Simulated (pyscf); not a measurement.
Single points on ωB97X-D3(BJ)/def2-SVP structures (PySCF, gas phase). MP2 and CC: frozen core, UHF for open shells. ΔMP2 is the change of the MP2 total energy from the triple- to the quadruple-zeta basis.

Estimate by transition-state theory (the high-pressure limit) the rate constant of `[CH3][CH2][SH]` → `[SH2]` + `[CH2]=[CH2]` (singlet surface; C–S, C–H broken, H–S formed) at 600 K, with CCSD(T)/def2-TZVPP + ΔMP2(QZVPP) energies (ideal gas, 1 atm, RRHO with modes under 100 cm⁻¹ raised to 100, one conformer, R ln 2 for chiral ones without a mode under 150 cm⁻¹; no tunnelling).

The electronic barrier is 71.8 kcal/mol and the thermal terms add -4.6, so ΔG‡ = 67.3 kcal/mol. With k_BT/h = 1.25e+13 s⁻¹ and RT = 1.192 kcal/mol, k = 3.9e-12 s⁻¹, a half-life of 1.8e+11 s through this channel alone. Wigner's tunnelling factor for 1331i cm⁻¹ would be 1.42, likely too low at so high a frequency. A shift of 1 kcal/mol in the barrier changes k by a factor 2.3. On the reactant side the descent ends in a point that may be a rotor saddle (no frequency run), 3.6 kcal/mol over the lowest minimum found and 74.6 kcal/mol under the saddle at ωB97X-D3(BJ)/def2-TZVP. At ωB97X-D3(BJ)/def2-TZVP the barrier from the zero used here is 78.2 kcal/mol. One saddle was located; it need not be the lowest between these sides. The CCSD(T) − MP2 part came from the unnamed code, without density fitting, on the same reference.
